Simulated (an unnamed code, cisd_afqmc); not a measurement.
System: CN, charge 0, doublet. CN (SMILES [C]#N, doublet).
B3LYP-D3(BJ)/def2-TZVP minimum from the unnamed code:
```
C
N 1 1.1622
```
Charge 0, spin multiplicity 2.

Atomisation energy term by term, kcal/mol (programs: unnamed code, cisd_afqmc). Radicals and triplets start from unrestricted determinants; spin-orbit coupling is neglected. Cores are frozen in correlated methods. Rows without X2C or -DK are non-relativistic. AFQMC is phaseless with a CISD trial state; ± is one standard error, without the phaseless bias. Outlying blocks are dropped, and bars are widened where a walk drifts. Over all cases where full CI ran beside it in this data, AFQMC minus full CI had a median of +0.1 mEh and passed +0.4 mEh in a tenth of the cases. CBS(X,Y): correlation extrapolated as X^-3, Hartree-Fock from the larger set (Q,5: extrapolated as (X+1)exp(-9√X)). A bracket is a step between two methods taken in the basis named. 'core' is core correlation in cc-pwCVTZ, 'X2C' scalar relativity in cc-pVTZ-DK, both at CCSD(T). The UHF reference of CN ([C]#N, doublet) is spin-contaminated (<S^2> up to 0.37 over the pure value in the sets run).

```csv
term,basis,kcal/mol
Hartree-Fock,"CBS(cc-pVQZ,cc-pV5Z)",90.87
CCSD correlation,"CBS(cc-pVQZ,cc-pV5Z)",77.67
(T),"CBS(cc-pVQZ,cc-pV5Z)",9.54
CCSDT(Q) - CCSD(T),cc-pVQZ,2.25
CCSDTQ - CCSDT(Q),cc-pVDZ,-0.37
core correlation,cc-pwCVTZ,1.16
scalar relativity,"X2C, cc-pVTZ-DK",-0.15
minus zero-point energy,"B3LYP-D3(BJ)/def2-TZVP, harmonic",-3.08
sum: D0,,177.9
```

The step beyond CCSD(T) by other levels: CCSDTQ in cc-pVDZ 2.05; AFQMC/CISD in cc-pVDZ 1.23 ± 0.26; CCSDT(Q) in cc-pVDZ 2.42; AFQMC/CISD in cc-pVTZ 1.27 ± 0.18; CCSDT(Q) in cc-pVTZ 2.28; AFQMC/CISD in cc-pVQZ 1.09 ± 0.23 kcal/mol.
